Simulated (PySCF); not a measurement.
# [NO2]− (nitrite) at 5 levels

We compute a comparison of 5 runs (HF/STO-3G, HF/3-21G, B3LYP/6-31G*, M06-2X/cc-pVDZ, SVWN5/pcseg-2) of [NO2]− (nitrite). 

Program for the calculation: PySCF 2.14.0.

**1. The structure to begin with**

[NO2]−: 3 atoms, total charge -1, spin state singlet. SMILES: `O=N[O-]`. The shape is that of a PBE0-D4/def2-TZVPD optimisation.

Bond lengths: O1–N2 1.245 Å, N2–O3 1.245 Å. Angles: O1–N2–O3 116.8°.

**2. Energy and gradient at HF/STO-3G (run 1)**

Input file run.py:

```python
import pyscf.grad
from pyscf import gto

system = gto.M(
    atom='''
O        0.322840       0.992650       0.287620
N        0.325750      -0.245400       0.151990
O       -0.648590      -0.747260      -0.439610
''',
    verbose=3,
    max_memory=1860,
    charge=-1,
    basis='sto-3g',
)

mf = system.RHF()
mf.conv_tol = 1e-10
mf.kernel()
if not mf.converged:
    mf = mf.newton().run(mf.mo_coeff, mf.mo_occ)

e_final = mf.e_tot
print('E(%s) = %.9f' % ('HF', e_final))
grad = mf.Gradients().kernel()
mf.analyze()
```

Started as:

```
$ OMP_NUM_THREADS=1 python run.py
```

The program printed:

```text
converged SCF energy = -201.15577243744
E(HF) = -201.155772437
--------------- RHF gradients ---------------
         x                y                z
0 O     0.0047692736    -0.0906499771    -0.0074245158
1 N    -0.0779569381     0.0587421164    -0.0363718650
2 O     0.0731876645     0.0319078607     0.0437963808
----------------------------------------------
**** MO energy ****
MO #1   energy= -19.7791709877185  occ= 2
MO #2   energy= -19.7791339248168  occ= 2
MO #3   energy= -15.0755258194068  occ= 2
MO #4   energy= -1.07739240236658  occ= 2
MO #5   energy= -0.860965249323553 occ= 2
MO #6   energy= -0.403497510436522 occ= 2
MO #7   energy= -0.216793345868082 occ= 2
MO #8   energy= -0.183148302267689 occ= 2
MO #9   energy= -0.180417781177366 occ= 2
MO #10  energy= 0.0372110840152029 occ= 2
MO #11  energy= 0.0869067152762464 occ= 2
MO #12  energy= 0.104376372524934  occ= 2
MO #13  energy= 0.645830874047359  occ= 0
MO #14  energy= 1.1805634864999    occ= 0
MO #15  energy= 1.24419533397093   occ= 0
 ** Mulliken atomic charges  **
charge of    0O =     -0.45568
charge of    1N =     -0.08864
charge of    2O =     -0.45568

WARN: System has nonzero charge -1; the dipole moment is origin-dependent.
Location of origin: [0. 0. 0.]

Dipole moment(X, Y, Z, Debye):  0.16661, -0.12546,  0.07774
```

Wall time 0.72 s (1 thread of Arm Neoverse V2, shared host); peak memory 0.12 GiB.

**3. Energy and forces at HF/3-21G (run 2)**

Input file run.py:

```python
import pyscf.grad
from pyscf import gto, scf

mol = gto.M(
    atom='O 0.322840 0.992650 0.287620; N 0.325750 -0.245400 0.151990; O -0.648590 -0.747260 -0.439610',
    basis='3-21g',
    verbose=3,
    max_memory=1860,
    charge=-1,
)

myscf = scf.RHF(mol)
myscf.conv_tol = 1e-10
myscf.kernel()
if not myscf.converged:
    myscf = myscf.newton().run(myscf.mo_coeff, myscf.mo_occ)

etot = myscf.e_tot
print('E(%s) = %.9f' % ('HF', etot))
grad = myscf.Gradients().kernel()
myscf.analyze()
```

Started as:

```
$ OMP_NUM_THREADS=1 python run.py
```

The program printed:

```text
converged SCF energy = -202.871413911824
E(HF) = -202.871413912
--------------- RHF gradients ---------------
         x                y                z
0 O    -0.0020467991    -0.0522627790    -0.0069189472
1 N    -0.0381930027     0.0287792173    -0.0178194599
2 O     0.0402398018     0.0234835616     0.0247384071
----------------------------------------------
**** MO energy ****
MO #1   energy= -20.1447324741901  occ= 2
MO #2   energy= -20.1444172905055  occ= 2
MO #3   energy= -15.3528343410723  occ= 2
MO #4   energy= -1.24448800794141  occ= 2
MO #5   energy= -1.03282976509589  occ= 2
MO #6   energy= -0.546128455921146 occ= 2
MO #7   energy= -0.385562410576939 occ= 2
MO #8   energy= -0.355078231258005 occ= 2
MO #9   energy= -0.34557003159603  occ= 2
MO #10  energy= -0.153101311445639 occ= 2
MO #11  energy= -0.120171013502997 occ= 2
MO #12  energy= -0.0885856694499743 occ= 2
MO #13  energy= 0.444751432754849  occ= 0
MO #14  energy= 0.857285431040673  occ= 0
MO #15  energy= 0.897322685150188  occ= 0
MO #16  energy= 1.61534858770052   occ= 0
MO #17  energy= 1.62400453168457   occ= 0
MO #18  energy= 1.63785844790792   occ= 0
MO #19  energy= 2.03619498534378   occ= 0
MO #20  energy= 2.12841323881189   occ= 0
MO #21  energy= 2.14239399108089   occ= 0
MO #22  energy= 2.16210562951199   occ= 0
MO #23  energy= 2.20024770719385   occ= 0
MO #24  energy= 2.30631928835867   occ= 0
MO #25  energy= 2.44993214493988   occ= 0
MO #26  energy= 3.49630098534678   occ= 0
MO #27  energy= 3.52477815698085   occ= 0
 ** Mulliken atomic charges  **
charge of    0O =     -0.59166
charge of    1N =      0.18334
charge of    2O =     -0.59167

WARN: System has nonzero charge -1; the dipole moment is origin-dependent.
Location of origin: [0. 0. 0.]

Dipole moment(X, Y, Z, Debye):  0.54723, -0.41217,  0.25534
```

Run time: 0.72 s. Hardware: 1 thread of Arm Neoverse V2, shared host; peak memory 0.12 GiB.

Runs 3 to 4 aren't shown in full; the table further down has their settings and results.

**4. Energy and forces at SVWN5/pcseg-2 (run 5)**

Input file run.py:

```python
import pyscf.grad
from pyscf import gto, dft

molecule = gto.M(
    atom=[
    ('O', (0.322840, 0.992650, 0.287620)),
    ('N', (0.325750, -0.245400, 0.151990)),
    ('O', (-0.648590, -0.747260, -0.439610)),
],
    verbose=4,
    max_memory=1860,
    charge=-1,
    basis='pcseg-2',
)

myscf = dft.RKS(molecule)
myscf.xc = 'svwn'
myscf.grids.level = 5
myscf.conv_tol = 1e-10
myscf.kernel()
if not myscf.converged:
    myscf = myscf.newton().run(myscf.mo_coeff, myscf.mo_occ)

energy = myscf.e_tot
print(f'total energy: {energy:.8f} hartree')
grad = myscf.Gradients().kernel()
myscf.analyze()
```

Started as:

```
$ OMP_NUM_THREADS=1 python run.py
```

The program printed:

```text
PySCF version 2.14.0

[... 100 lines left out ...]
MO #5   energy= -0.660615136095808 occ= 2
[... 16 lines left out ...]
MO #22  energy= 0.591241506505511  occ= 0
[... 16 lines left out ...]
MO #39  energy= 2.06663686021845   occ= 0
[... 16 lines left out ...]
MO #56  energy= 3.87741196018952   occ= 0
[... 16 lines left out ...]
MO #73  energy= 5.52016413857672   occ= 0
[... 16 lines left out ...]
MO #90  energy= 8.98825433891336   occ= 0
[... 97 lines left out ...]
WARN: System has nonzero charge -1; the dipole moment is origin-dependent.
Location of origin: [0. 0. 0.]

Dipole moment(X, Y, Z, Debye):  0.20471, -0.15414,  0.09552
```

It took 11 s on 1 thread of Arm Neoverse V2, shared host; peak memory 0.46 GiB.

**5. Overview of the runs**

| run | level | integration grid | energy (Eh) | HOMO energy (eV) | LUMO energy (eV) | HOMO–LUMO gap (eV) | wall time |
| --- | --- | --- | --- | --- | --- | --- | --- |
| 1 | HF/STO-3G | – | -201.155772 | 2.84 | 17.57 | 14.73 | 0.72 s |
| 2 | HF/3-21G | – | -202.871414 | -2.41 | 12.10 | 14.51 | 0.72 s |
| 3 | B3LYP/6-31G* (spherical functions) | 5 | -205.112470 | 1.85 | 7.02 | 5.16 | 5.1 s |
| 4 | M06-2X/cc-pVDZ | 5 | -205.059626 | -0.10 | 8.56 | 8.66 | 7.5 s |
| 5 | SVWN5/pcseg-2 | 5 | -203.767276 | 1.62 | 4.44 | 2.82 | 11 s |

**6. Results**

| quantity | value |
| --- | --- |
| run 5: total energy | -203.76728 Eh |
| run 5: HOMO energy | 1.62 eV |
| run 5: LUMO energy | 4.44 eV |
| run 5: HOMO–LUMO gap (to an unbound level, set by the basis) | 2.82 eV |
| run 5: largest force on an atom | 0.706 eV/Å |

In words: The HOMO–LUMO gap runs from 2.82 eV (SVWN5/pcseg-2) to 14.73 eV (HF/STO-3G). The two ends differ in method and basis. The empty levels of an anion lie above zero and hang on the basis. Totals of different functionals can't be ranked against each other. In runs 1, 3, 5 the HOMO lies above zero, so the outermost electron may be held by the basis alone. In run 1 the basis is minimal, so the values are rough. All runs together took 25 s, the longest 11 s.
